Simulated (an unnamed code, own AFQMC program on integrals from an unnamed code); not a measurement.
# SiO (triplet): quantum Monte Carlo beside coupled cluster at distance Si1–O2 = 1.913 Å, 6-31G, part 2 of 2

unnamed code, Gaussian basis, and an in-house AFQMC program on its integrals; all values are calculated; 6-31G, frozen cores. Earlier steps stand in the parts before.

### 14 Phaseless AFQMC, CISD trial on UHF

It reads the integrals that the CCSD(T) run on this determinant wrote.

Launch:

```
afqmc ham --method phaseless --trial cisd --walkers 4000 --populations 20 --least-time 60 --time-step 0.005 --steps-per-block 50 --equilibration-blocks 28 --max-blocks 4000 --target-error 0.00019 --factor-cut 1e-05 --start spin_pure --seed 2749 --release-times 0.24,0.51,0.99,1.62,2.4 --release-step 0.03 --release-every 3 --taylor-order 6
```

What it wrote:

```text
orbitals 16  electrons 6 4  factors 82 of 215
reference energy -363.64558422 Eh
CCSD correlation -0.13623642 Eh in 19 cycles, weight of the determinant in the CISD state 0.8962
energy of the start -363.781504 Eh
 block  time / (1/Eh)  mean weight  energy / Eh
     1     0.250  1.0000  -363.780830
     2     0.500  0.9999  -363.781985
     3     0.750  0.9998  -363.782888
     4     1.000  1.0001  -363.783628
     5     1.250  1.0001  -363.784113
     6     1.500  1.0001  -363.784300
     7     1.750  0.9997  -363.784847
     8     2.000  1.0001  -363.785781
     9     2.250  0.9999  -363.785969
    10     2.500  0.9999  -363.785814
    11     2.750  0.9999  -363.785974
    13     3.250  0.9999  -363.785906
    15     3.750  0.9999  -363.786120
    17     4.250  0.9999  -363.786339
    19     4.750  1.0002  -363.787304
    21     5.250  0.9999  -363.787276
    23     5.750  1.0000  -363.786484
    25     6.250  1.0001  -363.786106
    27     6.750  1.0000  -363.787369
    29     7.250  1.0001  -363.787909
    31     7.750  0.9999  -363.787526
    33     8.250  1.0000  -363.786011
    35     8.750  1.0000  -363.786562
    37     9.250  1.0002  -363.787510
    39     9.750  1.0003  -363.787531
    41    10.250  0.9998  -363.786704
    43    10.750  1.0000  -363.786727
    45    11.250  0.9998  -363.786928
    47    11.750  1.0000  -363.786868
    49    12.250  0.9998  -363.786668
    51    12.750  1.0002  -363.787413
    53    13.250  0.9999  -363.786855
    55    13.750  1.0004  -363.786710
    57    14.250  1.0001  -363.786812
    59    14.750  1.0001  -363.786830
    61    15.250  1.0002  -363.787639
    63    15.750  1.0000  -363.787152
    65    16.250  1.0002  -363.787721
    67    16.750  1.0001  -363.786685
    69    17.250  1.0000  -363.787513
    71    17.750  1.0000  -363.787051
    73    18.250  1.0002  -363.786916
    75    18.750  1.0002  -363.788006
    77    19.250  0.9998  -363.787634
    79    19.750  0.9999  -363.788520
    81    20.250  1.0000  -363.787288
    83    20.750  0.9998  -363.786757
    85    21.250  1.0000  -363.787097
    87    21.750  1.0000  -363.788415
error from the spread of 20 populations
released: time / (1/Eh)  energy / Eh  error  mean overlap
  0.24  -363.788240  0.000779  1.0018
  0.51  -363.787672  0.000123  1.0003
  0.99  -363.787650  0.000113  0.9993
  1.62  -363.787597  0.000170  1.0032
  2.40  -363.787903  0.000223  1.0001
energy -363.787232 +/- 0.000167 Eh
```

Energy -9899.1549 ± 0.0045 eV. Caveats: constraint bias not in the error.

### 15 Phaseless AFQMC, single-determinant trial on UHF

It reads the integrals that the CCSD(T) run on this determinant wrote.

Launch:

```
afqmc ham --method phaseless --trial hf --walkers 4000 --populations 20 --least-time 40 --time-step 0.005 --steps-per-block 20 --equilibration-blocks 112 --max-blocks 4000 --target-error 0.0009500000000000001 --factor-cut 1e-05 --start spin_pure --seed 2741 --taylor-order 6
```

What it wrote:

```text
orbitals 16  electrons 6 4  factors 82 of 215
reference energy -363.64558422 Eh
CCSD correlation -0.13623642 Eh in 19 cycles, weight of the determinant in the CISD state 0.8962
energy of the start -363.646115 Eh
 block  time / (1/Eh)  mean weight  energy / Eh
     1     0.100  1.0005  -363.676718
     2     0.200  1.0009  -363.697167
     3     0.300  1.0007  -363.713463
     4     0.400  1.0006  -363.725487
     5     0.500  1.0006  -363.736255
     6     0.600  1.0010  -363.743332
     7     0.700  1.0005  -363.748392
     8     0.800  1.0003  -363.756657
     9     0.900  1.0004  -363.759475
    10     1.000  1.0003  -363.762637
    17     1.700  0.9999  -363.769382
    25     2.500  0.9999  -363.779396
    33     3.300  1.0000  -363.785204
    41     4.100  0.9997  -363.781049
    49     4.900  1.0002  -363.778272
    57     5.700  0.9997  -363.775359
    65     6.500  1.0000  -363.781191
    73     7.300  1.0001  -363.784103
    81     8.100  1.0000  -363.785545
    89     8.900  1.0001  -363.789588
    97     9.700  0.9996  -363.788569
   105    10.500  1.0000  -363.781143
   113    11.300  0.9998  -363.784285
   121    12.100  0.9999  -363.788379
   129    12.900  0.9998  -363.781844
   137    13.700  1.0000  -363.792143
   145    14.500  1.0000  -363.786580
   153    15.300  0.9998  -363.794640
   161    16.100  1.0000  -363.783741
   169    16.900  1.0002  -363.789037
   177    17.700  0.9994  -363.793586
   185    18.500  1.0000  -363.788463
   193    19.300  1.0001  -363.788972
   201    20.100  1.0003  -363.786326
   209    20.900  0.9999  -363.787846
   217    21.700  0.9997  -363.779940
   225    22.500  0.9997  -363.787727
   233    23.300  1.0001  -363.788197
   241    24.100  1.0000  -363.784231
   249    24.900  1.0004  -363.784206
   257    25.700  1.0002  -363.785631
   265    26.500  1.0000  -363.792508
   273    27.300  1.0000  -363.789850
   281    28.100  1.0002  -363.789450
   289    28.900  1.0001  -363.786776
   297    29.700  0.9998  -363.791423
   305    30.500  0.9999  -363.788101
   313    31.300  0.9991  -363.794057
   321    32.100  0.9997  -363.790100
error from the spread of 20 populations
energy -363.787926 +/- 0.000940 Eh
```

Hardware: 1 × NVIDIA H100 80GB HBM3 with 2 threads of AMD EPYC 7R13 (Zen 3), shared host.

Energy -9899.1738 ± 0.0256 eV. Caveats: constraint bias not in the error.

### 16 All levels side by side

The full CI on restricted orbitals is not used as the yardstick for these unrestricted rows.

On the UHF determinant, counted from CCSDTQ (a yardstick, not exact):

```csv
level,energy (eV),from CCSDTQ (kcal/mol),statistical error (kcal/mol)
HF,-9895.3004,+93.07,
MP2,-9898.5437,+18.28,
CCSD,-9899.0076,+7.58,
CCSD(T),-9899.1276,+4.81,
CCSDT(Q),-9899.3516,-0.35,
CCSDTQ,-9899.3363,0.00,
"Phaseless AFQMC, CISD trial, step 0.005, 4000 walkers",-9899.1549,+4.18,0.10
"Phaseless AFQMC, single-determinant trial, step 0.005, 4000 walkers",-9899.1738,+3.75,0.59
```

The functionals' totals stand on their own zeros and serve differences with other points: PBE -9913.127 eV; r2SCAN -9917.433 eV; PBE0 -9913.693 eV; B3LYP -9919.753 eV; wB97M-V -9918.169 eV; B2PLYP -9913.446 eV.

### 17 Outcome

What follows sums up all 2 parts.

| quantity | value |
| --- | --- |
| CCSD(T) on UHF from CCSDTQ | +4.81 kcal/mol |
| Phaseless AFQMC, CISD trial on UHF from CCSDTQ | +4.18 ± 0.10 kcal/mol |
| Phaseless AFQMC, single-determinant trial on UHF from CCSDTQ | +3.75 ± 0.59 kcal/mol |

What this shows: On UHF the phaseless walk with the CISD trial lies +4.18 kcal/mol from CCSDTQ, 40 times its error bar. Error bars are statistical and leave out the constraint, the time step and what remains of the start.
